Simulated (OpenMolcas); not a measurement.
# C2H6O (dimethyl ether) at 4 levels

Wanted: a comparison of 4 runs (HF/STO-3G, HF/def2-SVP, B2PLYP/6-31G*, CCSD/6-31G*) of C2H6O (dimethyl ether). 

The results are computed with OpenMolcas 26.06.

9 further runs of the same task are left out: 9 set aside as unsound or not needed.

## 1. Starting point

C2H6O has 9 atoms, charge 0, and is taken as a singlet. SMILES: `COC`. Geometry: relaxed at GFN2-xTB.

Bond lengths: C1–O2 1.404 Å, O2–C3 1.404 Å, C1–H4 1.097 Å, C1–H5 1.088 Å, C1–H6 1.098 Å, C3–H7 1.098 Å, C3–H8 1.088 Å, C3–H9 1.098 Å. Some angles: C1–O2–C3 112.9°, O2–C1–H4 111.3°, O2–C1–H5 106.7°, O2–C1–H6 111.3°, O2–C3–H7 111.3°, O2–C3–H8 106.7°, O2–C3–H9 111.3°, H4–C1–H5 109.5°, H4–C1–H6 108.6°, H5–C1–H6 109.5°.

## 2. Energy and forces at HF/STO-3G (run 1)

job.inp reads:

```
&GATEWAY
BASLIB=$CurrDir
COORD
9
angstrom
C       -0.420350       0.881310      -0.645970
O        0.556900      -0.124840      -0.586930
C        0.478710      -0.894170       0.584410
H       -1.431700       0.455880      -0.620160
H       -0.272100       1.406420      -1.587180
H       -0.316270       1.587960       0.187470
H       -0.490980      -1.402430       0.663670
H        1.272810      -1.635750       0.525690
H        0.622970      -0.274380       1.479000
BASIS=STO-3G
GROUP=NoSym
&SEWARD
&SCF
THRESHOLDS=1e-10 1e-07 1e-07 1e-05
PRORBITALS=1 2
&ALASKA
```

The basis set STO-3G is read from a file made from the Basis Set Exchange's data (not shown).

Command:

```sh
$ export MOLCAS_MEM=1860
$ pymolcas job.inp > job.log
```

Output:

```text
--- Start Module: gateway ---
[...]
--- Stop Module: gateway /rc=_RC_ALL_IS_WELL_ ---
[...]
      Basis functions           21
[...]
--- Start Module: scf ---
[...]
       Convergence after  10 Iterations
[...]
::    Total SCF energy                               -152.1315440633
[...]
      Total spin, S                                     0.0000000000
[...]
      Total electronic charge=   26.000000
      Total            charge=   -0.000000
[...]
      Dipole Moment (debye):
      Origin of the operator (angstrom)=    0.1952   -0.0437   -0.2057
                   X= -8.5791E-01               Y=  1.9250E-01               Z=  9.0322E-01           Total=  1.2605E+00
      Quadrupole Moment (debye*angstrom):
[...]
 *              Molecular gradients               *
 **************************************************
  Irreducible representation: a
 ------------------------------------------------------------------------------------------
                              X                       Y                       Z
 ------------------------------------------------------------------------------------------
  C1                1.53884797637289E-02   -7.90518655901362E-03   -1.00464775291513E-02
  O2               -2.78929961516718E-02    6.11462683445896E-03    2.95808318990103E-02
  C3                1.02560284158342E-02    2.29960074068636E-03   -1.75602393457952E-02
  H4                6.53331067086427E-04   -4.33168112014704E-03    7.75218758084298E-04
  H5                2.21750881423163E-03   -3.73860556051331E-03    2.07858853881016E-03
  H6                3.07223214770092E-03   -1.65720360617438E-03    2.62596533607162E-03
  H7               -2.49313270313944E-03    1.55359980641578E-03   -3.27691999041468E-03
  H8               -1.32988578575022E-03    3.41779285615962E-03   -2.89186322828183E-03
[...]
```

It took 2 s on 1 thread of Intel Xeon Platinum 8488C (Sapphire Rapids), shared host; peak memory 0.37 GiB.

## 3. Energy and forces at HF/def2-SVP (run 2)

mol.xyz reads:

```xyz
9

C     -0.420350     0.881310    -0.645970
O      0.556900    -0.124840    -0.586930
C      0.478710    -0.894170     0.584410
H     -1.431700     0.455880    -0.620160
H     -0.272100     1.406420    -1.587180
H     -0.316270     1.587960     0.187470
H     -0.490980    -1.402430     0.663670
H      1.272810    -1.635750     0.525690
H      0.622970    -0.274380     1.479000
```

mol.inp reads:

```
* C2H6O Hartree-Fock

&gateway
  baslib=$CurrDir
  coord=mol.xyz
  basis=def2-SVP
  group=NoSym

&seward

&scf
  thresholds=1e-10 1e-07 1e-07 1e-05
  prorbitals=1 1

&alaska
```

The basis set def2-SVP is read from a file made from the Basis Set Exchange's data (not shown).

Command:

```sh
$ export MOLCAS_MEM=1860
$ pymolcas mol.inp > mol.log
```

Output:

```text
--- Start Module: gateway ---
[...]
--- Stop Module: gateway /rc=_RC_ALL_IS_WELL_ ---
[...]
      Basis functions           72
[...]
--- Start Module: scf ---
[...]
       Convergence after  12 Iterations
[...]
::    Total SCF energy                               -153.9516010750
[...]
      Total spin, S                                     0.0000000000
[...]
      Total electronic charge=   26.000000
      Total            charge=   -0.000000
[...]
      Dipole Moment (debye):
      Origin of the operator (angstrom)=    0.1952   -0.0437   -0.2057
                   X= -1.0656E+00               Y=  2.3918E-01               Z=  1.1209E+00           Total=  1.5650E+00
      Quadrupole Moment (debye*angstrom):
[...]
 *              Molecular gradients               *
 **************************************************
  Irreducible representation: a
 ------------------------------------------------------------------------------------------
                              X                       Y                       Z
 ------------------------------------------------------------------------------------------
  C1               -1.14468747942453E-02    9.81659222446574E-03    2.06843608325136E-03
  O2                1.43552397809552E-02   -3.29449991010589E-03   -1.50332915703499E-02
  C3               -3.22784109662139E-03   -6.44096384655546E-03    1.30145484463000E-02
  H4               -1.28959491792902E-03   -1.39308583115705E-03    6.09316642714158E-04
  H5                2.39192456725257E-03   -1.85947266295905E-03   -7.76155575873183E-04
  H6                4.30683870206366E-04    5.22917407969281E-04    1.93010895917567E-03
  H7               -2.05672058323669E-03   -1.32225426548782E-04   -2.44482842176152E-04
  H8                1.02161189184846E-03    9.85492335047411E-04   -2.74738739399596E-03
[...]
```

Run time: 5.1 s. Hardware: 1 thread of Intel Xeon Platinum 8488C (Sapphire Rapids), shared host; peak memory 0.42 GiB.

Run 3 isn't shown in full; the table further down has it.

## 4. The energy at CCSD/6-31G(d) (spherical functions) (run 4)

mol.input reads:

```
&GATEWAY
 BasLib = $CurrDir
 Coord
 9
 angstrom
 C       -0.420350       0.881310      -0.645970
 O        0.556900      -0.124840      -0.586930
 C        0.478710      -0.894170       0.584410
 H       -1.431700       0.455880      -0.620160
 H       -0.272100       1.406420      -1.587180
 H       -0.316270       1.587960       0.187470
 H       -0.490980      -1.402430       0.663670
 H        1.272810      -1.635750       0.525690
 H        0.622970      -0.274380       1.479000
 Basis = 6-31Gs
 Group = NoSym

&SEWARD

&SCF
 Thresholds = 1e-10 1e-07 1e-07 1e-05
 PrOrbitals = 1 1

&RASSCF
 FileOrb = $Project.ScfOrb
 Spin = 1
 Nactel = 0 0 0
 Inactive = 13
 Ras2 = 0
 OutOrbitals = Canonical
 OrbListing = Nothing

&MOTRA
 JobIph
 Frozen = 3

&CCSDT
 CCSD
 Iterations = 80
 Accuracy = 1e-08
 Extrapolation = 5 4
```

The basis set 6-31G* is read from a file made from the Basis Set Exchange's data (not shown).

Command:

```sh
$ export MOLCAS_MEM=1860
$ pymolcas mol.input > mol.log
```

Output:

```text
--- Start Module: gateway ---
[...]
--- Stop Module: gateway /rc=_RC_ALL_IS_WELL_ ---
[...]
      Basis functions           54
[...]
       Convergence after  12 Iterations
[...]
::    Total SCF energy                               -154.0630975328
[...]
      Total spin, S                                     0.0000000000
[...]
      Number of active orbitals                  0
[...]
      Spin quantum number                      0.0
[...]
      Active orbitals                            0
[...]
      Number of CSFs                             1
[...]
      Number of root(s) required                 1
[...]
      Convergence after  4 iterations
[...]
      Natural orbitals and occupation numbers for root  1
      ************************************************************************************************************************
      *                                                    Final results                                                     *
      ************************************************************************************************************************
[...]
::    RASSCF root number  1 Total energy:   -154.06309753
[...]
      Total electronic charge=   26.000000
      Total            charge=   -0.000000
[...]
      Dipole Moment (debye):
      Origin of the operator (angstrom)=    0.1952   -0.0437   -0.2057
                   X= -1.0320E+00               Y=  2.3158E-01               Z=  1.0854E+00           Total=  1.5155E+00
      Quadrupole Moment (debye*angstrom):
[...]
--- Start Module: motra ---
[...]
--- Stop Module: motra /rc=_RC_ALL_IS_WELL_ ---
--- Start Module: ccsdt ---
[...]
      Convergence after                    14  Iterations
      Total energy (diff) :    -154.53235068       0.00000000
[...]
--- Stop Module: ccsdt /rc=_RC_ALL_IS_WELL_ ---
[...]
```

Run time: 7.5 s. Hardware: 1 thread of Intel Xeon Platinum 8488C (Sapphire Rapids), shared host; peak memory 0.39 GiB.

## 5. All runs side by side

```csv
run,level,task,frozen core orbitals,energy (Eh),dipole moment (D) of the reference,HOMO energy (eV),LUMO energy (eV),wall time
1,HF/STO-3G,gradient,–,-152.131544,1.26,-9.06,15.59,2 s
2,HF/def2-SVP,gradient,–,-153.951601,1.56,-11.46,4.86,5.1 s
3,B2PLYP/6-31G* (spherical functions),energy,3,-154.838084,1.37,-8.70,4.11,13 s
4,CCSD/6-31G* (spherical functions),energy,3,-154.532351,1.52,-11.38,6.38,7.5 s
```

## 6. Outcome

```
                                          quantity          value
                               run 4: total energy  -154.53235 Eh
         run 4: dipole moment (mean-field density)         1.52 D
        run 4: HOMO energy (Hartree–Fock orbitals)      -11.38 eV
        run 4: LUMO energy (Hartree–Fock orbitals)        6.38 eV
      run 4: HOMO–LUMO gap (Hartree–Fock orbitals)       17.76 eV
run 4: correlation energy (3 core orbitals frozen)     -469.3 mEh
```

What this shows: Over runs 1, 2, 3 the dipole moment (its size) runs from 1.26 D (HF/STO-3G) to 1.56 D (HF/def2-SVP). Over runs 1, 2, 3 the HOMO–LUMO gap runs from 12.81 eV (B2PLYP/6-31G*) to 24.65 eV (HF/STO-3G). The two ends differ in method and basis. A double hybrid's value is that of its SCF part. For B2PLYP the log adds the whole second-order term; the table takes 0.27 of it, as the functional is defined. In run 1 the basis is minimal, so the values are rough. All runs together took 28 s, the longest 13 s.
